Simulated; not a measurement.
```yaml
crystal:
  periodic: [false, false, false]
  atoms:
    - {symbol: O, position_ang: [-0.077021, -0.529498, 2.150566]}
    - {symbol: S, position_ang: [0.780606, -0.429253, 0.954245]}
    - {symbol: C, position_ang: [0.141417, 0.807512, -0.209215]}
    - {symbol: C, position_ang: [-0.193623, -0.597287, -0.567086]}
    - {symbol: H, position_ang: [0.880184, 1.343443, -0.793770]}
    - {symbol: H, position_ang: [-0.637273, 1.414928, 0.236885]}
    - {symbol: H, position_ang: [0.305704, -1.065569, -1.407391]}
    - {symbol: H, position_ang: [-1.199994, -0.944267, -0.364234]}
basis:
  gaussian: {orbitals: def2-TZVPP, point_charges: [{charge: -1.00, position_ang: [4.483, 0.003, -0.145]}]}
hamiltonian: {xc: {name: HF}}
correlation: {method: mp2, frozen_orbitals: {O: 9}}
output: {forces: true}
```

```sh
$ dft run in.yaml --threads 2 --pin off --events-out ev --progress --plain --max-ram 22528MiB --backend cpu
```

(1) How does the program answer? (Best estimate.)

## Answers

(1) Computed: The program refused the input.
```
Functional definition: HF
Error: "frozen_orbitals" has no count for S
```
